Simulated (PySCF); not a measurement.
A GIAO shielding run with PySCF (density fitting, non-relativistic, gas phase) on SMILES Cn1cccc1, C5H7N:

```
$ OMP_NUM_THREADS=1 python probes_run.py task.json out

{"job": {"kind": "nmr", "xc": "LDA", "basis": "pcSseg-1", "pop": false}, "charge": 0, "multiplicity": 1}
C      1.716144     0.550633     0.360269
N      0.282572     0.544199     0.238763
C     -0.501028    -0.576268     0.180832
C     -1.806146    -0.183872    -0.031816
C     -1.807554     1.234400    -0.111535
C     -0.502973     1.649698     0.055549
H      2.047045     1.504911     0.791948
H      2.212357     0.417830    -0.615476
H      2.041041    -0.257494     1.030751
H     -0.065811    -1.566695     0.300021
H     -2.666646    -0.845654    -0.109232
H     -2.668641     1.882430    -0.263190
H     -0.069173     2.647907     0.062457
```

Hardware: 1 thread of an Arm Neoverse V1, shared host. The job also computes ring-centre shieldings.

Task: How large is the calculation?

Result: 44 electrons, 137 basis functions and 701 auxiliary functions.

Task: How long does it take, and how much memory does it need?

Result: 14 s of wall time, with 15 SCF cycles; peak memory 0.76 GiB. Times on a shared host scatter by some tens of per cent.

Task: And these other runs on the same molecule and hardware: GIAO shielding at BLYP/pcSseg-1; GIAO shielding at BP86/pcSseg-1; GIAO shielding at HF/pcSseg-1; GIAO shielding at OPBE/pcSseg-1; GIAO shielding at PBE/pcSseg-1?

Result: BLYP/pcSseg-1: 137 functions, 16 s; BP86/pcSseg-1: 137 functions, 16 s; HF/pcSseg-1: 137 functions, 4.5 s; OPBE/pcSseg-1: 137 functions, 16 s; PBE/pcSseg-1: 137 functions, 16 s.
